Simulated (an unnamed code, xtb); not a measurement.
System: C₂H₄N, charge 0, multiplicity 2. It need not be the lowest isomer of its formula. 
Structure (B3LYP-D3(BJ)/def2-TZVP (unnamed code) minimum search):
```
C
H 1 1.0833
H 1 1.0868 2 114.94
C 1 1.4618 2 120.74 3 -154.50
H 4 1.0822 1 130.72 2 143.09
N 4 1.3905 5 126.76 1 -83.72
H 6 1.0168 4 117.12 5 15.52
```
Charge 0, spin multiplicity 2.

Harmonic wavenumbers from GFN2-xTB (xtb, at its own minimum), cm⁻¹: 716, 828, 885, 932, 1000, 1029, 1058, 1113, 1164, 1411, 1499, 2972, 3047, 3099, 3289.

Problem. Give the harmonic wavenumbers at B3LYP-D3(BJ)/def2-TZVP (unnamed code, finite differences of forces, unscaled).

Solution. 732, 788, 880, 907, 980, 1070, 1101, 1189, 1220, 1336, 1516, 3089, 3169, 3176, 3448 cm⁻¹. Zero-point energy 35.2 kcal/mol.

Problem. From these and the geometry, give the ideal-gas thermochemistry at 298.15 K and 1 atm (rigid rotor, harmonic oscillator).

Solution. Point group C1, rotational symmetry number 1. Rotational constants 27.28, 22.57, 14.33 GHz. S(trans) 37.14, S(rot) 21.13, S(vib) 1.12, S(elec, spin only) 1.38, S 60.8 cal/(mol K). H(298) - H(0) 2.64 kcal/mol; G - E(el) 19.7 kcal/mol.
